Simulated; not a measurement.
# OF2 (oxygen difluoride) at wB97M-V/cc-pVTZ

Aim: the vertical ionisation energy of OF2 (oxygen difluoride) at wB97M-V/cc-pVTZ, from 2 runs. 

The results are computed with an electronic-structure code.

42 further runs of the same task are left out: 42 set aside as unsound or not needed.

## Step 1: The molecule

OF2 has 3 atoms, charge 0, and is taken as a singlet. As SMILES, `FOF`. The coordinates come from a PBE0-D4/def2-TZVP relaxation.

Bond lengths: F1–O2 1.381 Å, O2–F3 1.381 Å. Angles: F1–O2–F3 103.9°.

## Step 2: A single-point energy at wB97M-V/cc-pVTZ

Contents of in.yaml:

```yaml
crystal:
  periodic: [false, false, false]
  atoms:
    - {symbol: F, position_ang: [0.953290, -0.339960, 0.488270]}
    - {symbol: O, position_ang: [0.000520, 0.563910, 0.062040]}
    - {symbol: F, position_ang: [-0.953810, -0.223960, -0.550310]}
basis:
  gaussian:
    orbitals: cc-pVTZ
hamiltonian:
  xc: {name: wB97M-V}
accuracy: high
output: {orbitals: {seedname: orbitals}}
```

Run with:

```console
$ dft run in.yaml --threads 1 --pin off --max-ram 3480MiB --events-out events.jsonl --progress --plain --runs-dir runs
```

Log:

```text
Warning: RAYON_NUM_THREADS=1 ignored (pool sized by the plan → 1); use --threads N
Functional definition: wB97M-V
  name "wB97M-V"
  parameter omega = 0.3/bohr
  parameter cx = 0.15
  parameter cx01 = 1.007
  parameter cx10 = 0.259
  parameter css00 = 0.443
  parameter css04 = -1.437
  parameter css10 = -4.535
  parameter css20 = -3.390
  parameter css43 = 4.278
  parameter cos00 = 1.000
  parameter cos10 = 1.358
  parameter cos20 = 2.924
  parameter cos21 = -8.812
  parameter cos60 = -1.390
  parameter cos61 = 9.142
  parameter b = 6.0
  parameter c = 0.01
  gx(w, u) = 1 - cx + cx01*u + cx10*w
  gss(w, u) = css00 + css04*u^4 + css10*w + css20*w^2 + css43*w^4*u^3
  gos(w, u) = cos00 + cos10*w + (cos20 + cos21*u)*w^2 + (cos60 + cos61*u)*w^6
  exchange = spin_sum(e_x_unif_sr(omega)*gx(b97_w, b97_u_x)) + cx*exact_x_sr(omega) + exact_x_lr(omega)
  correlation = spin_sum(e_c_pw_mod_same_spin*gss(b97_w, b97_u_same))
      + integral(e_c_pw_mod_opposite_spin*gos(b97_w_opposite, b97_u_opposite)) + vv10(b, c)
1473 factors; integrals over basis functions are off by at most 2.8e-9 eV
170 factors; integrals over basis functions are off by at most 1.6e-9 eV
mean field evaluation 1: about -7473.5672 eV, gradient 3.2e1 eV
mean field evaluation 2: about -7473.0768 eV, gradient 3.9e1 eV
mean field evaluation 4: about -7474.9963 eV, gradient 8.4e-1 eV
mean field evaluation 8: about -7474.9940 eV, gradient 5.8e-2 eV
mean field evaluation 16: about -7474.9940 eV, gradient 8.4e-6 eV
mean field -7474.99402374 eV, -274.7009636397 hartree, gradient 1.4e-8 eV, S^2 0.000000; 0 other end points of the search recorded, 0 dependent functions left out
reference -7474.99402508 eV, -274.7009636887 hartree; 13, 13 occupied and 77, 77 virtual orbitals, 1473 factors
Total energy: -7474.99402508 eV, -274.7009636887 hartree
```

Run time: 16 s. Hardware: 1 thread of Arm Neoverse V2, shared host; peak memory 0.3 GiB.

## Step 3: The doublet cation, same level

in.yaml: that of step 2 with these lines changed.

```diff
@@ -7,6 +7,6 @@
 basis:
-  gaussian:
-    orbitals: cc-pVTZ
-hamiltonian:
-  xc: {name: wB97M-V}
+  gaussian: {orbitals: cc-pVTZ}
+total_charge: 1
+magnetization: {spin_polarized: true, initial_magnetization: 1}
+hamiltonian: {xc: {name: wB97M-V}}
 accuracy: high
```

Run with:

```console
$ dft run in.yaml --threads 1 --pin off --max-ram 3480MiB --events-out events.jsonl --progress --plain --runs-dir runs
```

Log (excerpt; [...] marks lines left out):

```text
Warning: RAYON_NUM_THREADS=1 ignored (pool sized by the plan → 1); use --threads N
[... 2 set-up lines as earlier in the session ...]
[...]
  gx(w, u) = 1 - cx + cx01*u + cx10*w
  gss(w, u) = css00 + css04*u^4 + css10*w + css20*w^2 + css43*w^4*u^3
  gos(w, u) = cos00 + cos10*w + (cos20 + cos21*u)*w^2 + (cos60 + cos61*u)*w^6
[...]
      + integral(e_c_pw_mod_opposite_spin*gos(b97_w_opposite, b97_u_opposite)) + vv10(b, c)
1473 factors; integrals over basis functions are off by at most 2.8e-9 eV
170 factors; integrals over basis functions are off by at most 1.6e-9 eV
[...]
mean field -7461.88228779 eV, -274.2191162309 hartree, gradient 9.8e-8 eV, S^2 0.754858; 0 other end points of the search recorded, 0 dependent functions left out
reference -7461.88228911 eV, -274.2191162791 hartree; 13, 12 occupied and 77, 78 virtual orbitals, 1473 factors
Total energy: -7461.88228911 eV, -274.2191162791 hartree
```

Wall time 29 s (1 thread of Arm Neoverse V2, shared host); peak memory 0.51 GiB.

## Step 4: Results

At wB97M-V/cc-pVTZ:

```
                                          quantity          value
                         singlet OF2: total energy  -274.70096 Eh
                          singlet OF2: HOMO energy      -12.10 eV
                          singlet OF2: LUMO energy        0.90 eV
                        singlet OF2: HOMO–LUMO gap       13.00 eV
                      doublet cation: total energy  -274.21912 Eh
doublet cation: HOMO energy (highest over α and β)      -24.28 eV
 doublet cation: LUMO energy (lowest over α and β)      -14.10 eV
                              doublet cation: ⟨S²⟩          0.755
vertical ionisation energy (to the doublet cation)      13.112 eV
```

What this shows: The vertical ionisation energy comes to 13.11 eV (1265 kJ/mol). −ε(HOMO) before ionisation, 12.10 eV, is 1.01 eV below this ionisation energy.
